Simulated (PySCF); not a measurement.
**Atomic charges against the basis set**

C4H5F.
Cartesian coordinates in Å at the PBE0-D3(BJ)/def2-SVP level; atoms count from 1:
```
atom  x, y, z in Å
F1    -1.8471    0.8010    0.5040
C2    -0.8514    0.3661   -0.3285
C3     0.5198    0.9497   -0.1195
C4     1.0764   -0.2545    0.0815
C5    -0.2295   -1.0120    0.0252
H6    -1.2249    0.4320   -1.3660
H7     0.9051    1.9699   -0.1817
H8     2.1102   -0.5912    0.1991
H9    -0.3263   -1.8124   -0.7272
H10   -0.5930   -1.3807    0.9967
```

PBE0 throughout (PySCF), one geometry, spherical d and f functions. Isolated species at its PBE0-D3(BJ)/def2-SVP geometry, gas phase. The first 7 of 10 kinds of atom are listed.

Mulliken charges (e):

```json
{"basis": "STO-3G", "functions": "30", "F1": "-0.109", "C2": "+0.043", "C3": "-0.104", "C4": "-0.080", "C5": "-0.162", "H6": "+0.075", "H7": "+0.085"}
{"basis": "6-31G", "functions": "55", "F1": "-0.340", "C2": "+0.085", "C3": "-0.121", "C4": "-0.165", "C5": "-0.374", "H6": "+0.170", "H7": "+0.185"}
{"basis": "pcSseg-0", "functions": "55", "F1": "-0.376", "C2": "+0.053", "C3": "-0.202", "C4": "-0.229", "C5": "-0.526", "H6": "+0.252", "H7": "+0.250"}
{"basis": "6-31G*", "functions": "80", "F1": "-0.346", "C2": "+0.196", "C3": "-0.169", "C4": "-0.143", "C5": "-0.413", "H6": "+0.158", "H7": "+0.171"}
{"basis": "def2-SVP", "functions": "95", "F1": "-0.264", "C2": "+0.207", "C3": "-0.077", "C4": "-0.109", "C5": "+0.008", "H6": "+0.043", "H7": "+0.033"}
{"basis": "cc-pVDZ", "functions": "95", "F1": "-0.234", "C2": "+0.181", "C3": "-0.029", "C4": "-0.077", "C5": "+0.004", "H6": "+0.032", "H7": "+0.005"}
{"basis": "pcSseg-1", "functions": "110", "F1": "-0.326", "C2": "+0.197", "C3": "-0.126", "C4": "-0.158", "C5": "-0.173", "H6": "+0.113", "H7": "+0.093"}
{"basis": "aug-cc-pVDZ", "functions": "160", "F1": "-0.557", "C2": "+1.039", "C3": "+0.070", "C4": "+0.345", "C5": "+0.481", "H6": "-0.276", "H7": "-0.288"}
{"basis": "6-311+G(2d,p)", "functions": "165", "F1": "-0.289", "C2": "+0.212", "C3": "-0.192", "C4": "+0.083", "C5": "-0.416", "H6": "+0.120", "H7": "+0.102"}
{"basis": "def2-TZVP", "functions": "185", "F1": "-0.226", "C2": "+0.161", "C3": "-0.187", "C4": "-0.150", "C5": "-0.149", "H6": "+0.078", "H7": "+0.129"}
{"basis": "cc-pVTZ", "functions": "220", "F1": "-0.227", "C2": "+0.222", "C3": "-0.191", "C4": "-0.129", "C5": "-0.154", "H6": "+0.059", "H7": "+0.117"}
{"basis": "IGLO-III", "functions": "225", "F1": "-0.287", "C2": "+0.186", "C3": "-0.091", "C4": "-0.057", "C5": "-0.193", "H6": "+0.079", "H7": "+0.077"}
```

IAO charges (e):

```csv
basis,functions,F1,C2,C3,C4,C5,H6,H7
STO-3G,30,-0.133,+0.032,-0.159,-0.123,-0.278,+0.119,+0.135
6-31G,55,-0.300,+0.147,-0.181,-0.128,-0.298,+0.143,+0.156
pcSseg-0,55,-0.285,+0.136,-0.180,-0.126,-0.308,+0.145,+0.154
6-31G*,80,-0.309,+0.186,-0.178,-0.123,-0.282,+0.128,+0.147
def2-SVP,95,-0.312,+0.187,-0.176,-0.121,-0.277,+0.128,+0.146
cc-pVDZ,95,-0.310,+0.186,-0.180,-0.125,-0.282,+0.130,+0.149
pcSseg-1,110,-0.319,+0.185,-0.181,-0.126,-0.281,+0.133,+0.151
aug-cc-pVDZ,160,-0.328,+0.186,-0.183,-0.127,-0.286,+0.137,+0.154
"6-311+G(2d,p)",165,-0.328,+0.185,-0.183,-0.127,-0.287,+0.138,+0.154
def2-TZVP,185,-0.327,+0.189,-0.183,-0.127,-0.288,+0.136,+0.153
cc-pVTZ,220,-0.324,+0.189,-0.183,-0.128,-0.288,+0.135,+0.153
IGLO-III,225,-0.328,+0.186,-0.183,-0.128,-0.288,+0.138,+0.154
```

Hirshfeld charges (e):

```json
{"basis": "STO-3G", "functions": "30", "F1": "-0.080", "C2": "+0.083", "C3": "-0.058", "C4": "-0.033", "C5": "-0.029", "H6": "+0.011", "H7": "+0.035"}
{"basis": "6-31G", "functions": "55", "F1": "-0.141", "C2": "+0.070", "C3": "-0.063", "C4": "-0.034", "C5": "-0.066", "H6": "+0.039", "H7": "+0.057"}
{"basis": "pcSseg-0", "functions": "55", "F1": "-0.133", "C2": "+0.071", "C3": "-0.059", "C4": "-0.029", "C5": "-0.070", "H6": "+0.036", "H7": "+0.053"}
{"basis": "6-31G*", "functions": "80", "F1": "-0.130", "C2": "+0.066", "C3": "-0.061", "C4": "-0.034", "C5": "-0.068", "H6": "+0.037", "H7": "+0.055"}
{"basis": "def2-SVP", "functions": "95", "F1": "-0.124", "C2": "+0.062", "C3": "-0.060", "C4": "-0.030", "C5": "-0.078", "H6": "+0.038", "H7": "+0.054"}
{"basis": "cc-pVDZ", "functions": "95", "F1": "-0.117", "C2": "+0.059", "C3": "-0.059", "C4": "-0.030", "C5": "-0.076", "H6": "+0.037", "H7": "+0.053"}
{"basis": "pcSseg-1", "functions": "110", "F1": "-0.127", "C2": "+0.061", "C3": "-0.060", "C4": "-0.031", "C5": "-0.080", "H6": "+0.041", "H7": "+0.055"}
{"basis": "aug-cc-pVDZ", "functions": "160", "F1": "-0.128", "C2": "+0.050", "C3": "-0.063", "C4": "-0.035", "C5": "-0.088", "H6": "+0.046", "H7": "+0.060"}
{"basis": "6-311+G(2d,p)", "functions": "165", "F1": "-0.132", "C2": "+0.052", "C3": "-0.062", "C4": "-0.034", "C5": "-0.084", "H6": "+0.046", "H7": "+0.060"}
{"basis": "def2-TZVP", "functions": "185", "F1": "-0.127", "C2": "+0.052", "C3": "-0.062", "C4": "-0.034", "C5": "-0.085", "H6": "+0.044", "H7": "+0.059"}
{"basis": "cc-pVTZ", "functions": "220", "F1": "-0.124", "C2": "+0.054", "C3": "-0.061", "C4": "-0.033", "C5": "-0.085", "H6": "+0.042", "H7": "+0.058"}
{"basis": "IGLO-III", "functions": "225", "F1": "-0.127", "C2": "+0.050", "C3": "-0.063", "C4": "-0.034", "C5": "-0.088", "H6": "+0.045", "H7": "+0.060"}
```

Problem. Which scheme is steadiest as the basis changes?

Solution. Largest range over the bases for any column: Hirshfeld 0.06 e, IAO 0.20 e, Mulliken 1.01 e. Hirshfeld charges move least and Mulliken charges most, counted in e. Without the minimal STO-3G basis the ranges are Hirshfeld 0.02, IAO 0.05, Mulliken 1.01 e.

Problem. How much do the charges still move between the two largest bases, cc-pVTZ and IGLO-III?

Solution. At most, over all atoms: Mulliken 0.101 e, IAO 0.005 e, Hirshfeld 0.003 e.

Problem. What do the same runs give for the total energy, the frontier levels and the dipole moment?

Solution. 
```json
{"basis": "STO-3G", "energy (Eh)": "-251.6227", "HOMO (eV)": "-5.19", "LUMO (eV)": "3.18", "μ (D)": "0.94"}
{"basis": "6-31G", "energy (Eh)": "-254.8590", "HOMO (eV)": "-7.58", "LUMO (eV)": "0.20", "μ (D)": "2.07"}
{"basis": "pcSseg-0", "energy (Eh)": "-254.3332", "HOMO (eV)": "-7.94", "LUMO (eV)": "-0.13", "μ (D)": "2.08"}
{"basis": "6-31G*", "energy (Eh)": "-254.9203", "HOMO (eV)": "-7.46", "LUMO (eV)": "0.31", "μ (D)": "1.71"}
{"basis": "def2-SVP", "energy (Eh)": "-254.7394", "HOMO (eV)": "-7.69", "LUMO (eV)": "-0.01", "μ (D)": "1.78"}
{"basis": "cc-pVDZ", "energy (Eh)": "-254.9419", "HOMO (eV)": "-7.59", "LUMO (eV)": "0.08", "μ (D)": "1.72"}
{"basis": "pcSseg-1", "energy (Eh)": "-254.9005", "HOMO (eV)": "-7.75", "LUMO (eV)": "-0.15", "μ (D)": "1.88"}
{"basis": "aug-cc-pVDZ", "energy (Eh)": "-254.9609", "HOMO (eV)": "-7.72", "LUMO (eV)": "-0.31", "μ (D)": "1.92"}
{"basis": "6-311+G(2d,p)", "energy (Eh)": "-255.0050", "HOMO (eV)": "-7.74", "LUMO (eV)": "-0.30", "μ (D)": "1.97"}
{"basis": "def2-TZVP", "energy (Eh)": "-255.0275", "HOMO (eV)": "-7.72", "LUMO (eV)": "-0.18", "μ (D)": "1.86"}
{"basis": "cc-pVTZ", "energy (Eh)": "-255.0180", "HOMO (eV)": "-7.69", "LUMO (eV)": "-0.11", "μ (D)": "1.81"}
{"basis": "IGLO-III", "energy (Eh)": "-255.0331", "HOMO (eV)": "-7.73", "LUMO (eV)": "-0.26", "μ (D)": "1.91"}
```

The dipole is fixed by the density alone, so its range of 1.14 D shows that the density itself changes with the basis, not only its division among atoms.

Time and hardware: 12 timed runs behind this (inputs of 10 atoms) took 1.8 to 19 s of wall time each (median 6 s), on one thread (processor not recorded). Of these: PBE0/STO-3G NMR shielding, 1.8 s; PBE0/6-31G NMR shielding, 3.3 s; PBE0/def2-SVP NMR shielding, 5 s; PBE0/6-311+G(2d,p) NMR shielding, 11 s; PBE0/def2-TZVP NMR shielding, 13 s; PBE0/IGLO-III NMR shielding, 19 s. The times give a sense of scale, and aren't a controlled comparison.
